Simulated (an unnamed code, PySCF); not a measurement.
CH₄, triplet, at the geometry of the source list (a higher spin typed on purpose: for a closed-shell molecule this is an excited state), with bond 5-1 at 1.4 times its length. Base run: CASSCF(2,3)/def2-SVP (PySCF).

Input for PySCF:
```python
from pyscf import gto, scf, mcscf
import numpy

mol = gto.M(
    atom='''
C     0.000200   -0.000100    0.000200
H    -0.723600   -0.299900   -0.746500
H     0.098000    1.077800   -0.006500
H    -0.332600   -0.326400    0.976900
H     1.341120   -0.631780   -0.313820
''',
    basis='def2-svp',
    charge=0,
    spin=2,
    verbose=4,
)

mf = scf.ROHF(mol)
mf.kernel()
mc = mcscf.CASSCF(mf, 3, 2)
mc.fix_spin_(ss=2.0)
mc.kernel()
occ = numpy.linalg.eigvalsh(mc.fcisolver.make_rdm1(mc.ci, mc.ncas, mc.nelecas))[::-1]
ss = mc.fcisolver.spin_square(mc.ci, mc.ncas, mc.nelecas)[0]
print('natural occupations', occ.round(4), ' <S^2>', round(ss, 4))
```

Programs used: unnamed code, PySCF; a row that names a program was run with it.

The base run was repeated with changes; each row names its change, and settings that it needs were set with it.

```json
[
 {"change": "base", "ΔE vs base (kcal/mol)": "0.000", "natural occupations": "1.00 1.00 0.00", "<S^2> of the state": "2.00", "outcome": "converged"},
 {"change": "active space = 4 electrons, 5 orbitals", "ΔE vs base (kcal/mol)": "___", "natural occupations": "___", "<S^2> of the state": "2.00", "outcome": "converged"},
 {"change": "active space = 8 electrons, 9 orbitals", "ΔE vs base (kcal/mol)": "___", "natural occupations": "___", "<S^2> of the state": "2.00", "outcome": "converged"},
 {"change": "fix_spin_ = off", "ΔE vs base (kcal/mol)": "0.000", "natural occupations": "1.00 1.00 0.00", "<S^2> of the state": "2.00", "outcome": "converged"},
 {"change": "correction = SC-NEVPT2", "ΔE vs base (kcal/mol)": "-86.6", "natural occupations": "1.00 1.00 0.00", "<S^2> of the state": "2.00", "outcome": "converged"},
 {"change": "orbitals = fixed (CASCI)", "ΔE vs base (kcal/mol)": "0.000", "natural occupations": "1.00 1.00 0.00", "<S^2> of the state": "2.00", "outcome": "converged"},
 {"change": "code = unnamed; correction = SC-NEVPT2, all electrons", "ΔE vs base (kcal/mol)": "-86.6", "natural occupations": "-", "<S^2> of the state": "-", "outcome": "converged"},
 {"change": "active space = 8 electrons, 8 orbitals", "ΔE vs base (kcal/mol)": "___", "natural occupations": "___", "<S^2> of the state": "2.00", "outcome": "converged"},
 {"change": "conv_tol = 1e-5", "ΔE vs base (kcal/mol)": "0.000", "natural occupations": "1.00 1.00 0.00", "<S^2> of the state": "2.00", "outcome": "converged"},
 {"change": "active space = 6 electrons, 5 orbitals", "ΔE vs base (kcal/mol)": "-", "natural occupations": "-", "<S^2> of the state": "-", "outcome": "not converged"},
 {"change": "solver = newton", "ΔE vs base (kcal/mol)": "0.000", "natural occupations": "1.00 1.00 0.00", "<S^2> of the state": "2.00", "outcome": "converged"}
]
```

Some entries are withheld; supply them.


- active space = 4 electrons, 5 orbitals, ΔE vs base (kcal/mol): -13.58
- active space = 4 electrons, 5 orbitals, natural occupations: 1.98 1.00 1.00 0.02 0.00
- active space = 8 electrons, 9 orbitals, ΔE vs base (kcal/mol): -44.33
- active space = 8 electrons, 9 orbitals, natural occupations: 1.98 1.98 1.98 1.00 0.99 0.02 0.02 0.02 0.01
- active space = 8 electrons, 8 orbitals, ΔE vs base (kcal/mol): -36.36
- active space = 8 electrons, 8 orbitals, natural occupations: 1.98 1.98 1.98 1.00 1.00 0.02 0.02 0.02

Active orbitals are taken around the Fermi level unless the row says otherwise; CASSCF can end in different local minima, and two programs can end on different orbitals. State-averaged rows give the lowest state.

Open shells are given as the SCF converged; they aren't shown to be the lowest states, and a large step between rows can be another state.

The unnamed code warned in this series: the state or the total is in doubt.
